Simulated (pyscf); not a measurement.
**Four-centre exchange: `[CH3][Au]` + `[SiH4]` → `[CH3][SiH3]` + `[AuH]`**

Gas phase, singlet surface, charge 0. Bonds broken: C1–Au2, Si6–H7. Bonds formed: C1–Si6, Au2–H7. Single points on ωB97X-D3(BJ)/def2-SVP structures (PySCF, gas phase).

Transition state (Å):

```xyz
10

C     -1.0244    -0.7780     0.0798
Au     0.2515     0.2240     1.9778
H      0.0604    -0.8887     0.0285
H     -1.5789    -0.0531     0.6778
H     -1.5819    -1.7001    -0.1419
Si    -0.5139     1.1595    -1.1965
H      0.0981     1.2373     0.3362
H     -1.9656     1.3383    -1.5027
H      0.0333     2.5440    -1.4546
H      0.1923     0.3340    -2.2216
```

One imaginary mode, 753i cm⁻¹; descent along it reached the two sides named, in the forms told below.

```tsv
bond	change	reactant side (Å)	saddle	product side
C1–Au2	breaks	2.024	2.497	3.3
Si6–H7	breaks	1.499	1.652	4.1
C1–Si6	forms	4.1	2.376	1.868
Au2–H7	forms	2.9	1.935	1.602
```

Electronic energies relative to the separated reactants (eV):

```
level                   barrier  reaction energy  reverse barrier
----------------------  -------  ---------------  ---------------
ωB97X-D3(BJ)/def2-TZVP     2.66            -0.33             2.99
PBE/def2-TZVP              2.35            -0.27             2.62
r²SCAN/def2-TZVP           2.50            -0.30             2.80
B3LYP-D3(BJ)/def2-TZVP     2.53            -0.28             2.81
PBE0-D3(BJ)/def2-TZVP      2.46            -0.33             2.79
M06-2X/def2-TZVP           2.63            -0.36             2.99
ωB97M-D3(BJ)/def2-TZVP     2.64            -0.39             3.03
HF/def2-TZVP               3.32            -0.42             3.74
```

With ωB97M-D3(BJ)/def2-TZVP energies and thermal terms (ideal gas, 1 atm, RRHO with modes under 100 cm⁻¹ raised to 100, one conformer, R ln 2 for chiral ones without a mode under 150 cm⁻¹), in eV:

| T (K) | ΔH‡ | ΔG‡ | ΔH | ΔG |
|---|---|---|---|---|
| 298 | 2.60 | 2.98 | -0.41 | -0.41 |
| 600 | 2.63 | 3.35 | -0.39 | -0.43 |
| 900 | 2.66 | 3.71 | -0.37 | -0.46 |
| 1200 | 2.70 | 4.05 | -0.35 | -0.49 |

On the reactant side the descent ends in a complex (not fully relaxed), 0.18 eV under the separated species and 2.84 eV under the saddle at ωB97X-D3(BJ)/def2-TZVP. On the product side the descent ends in an adduct with a Au–Si, Au–H contact (not fully relaxed), 1.08 eV under the separated species and 4.07 eV under the saddle at ωB97X-D3(BJ)/def2-TZVP. The reactants may also form a dative adduct at H₃C–Au; it and routes through it were not searched. One saddle was located; it need not be the lowest between these sides. Elements past Kr carry the def2 core potentials, without spin-orbit coupling.
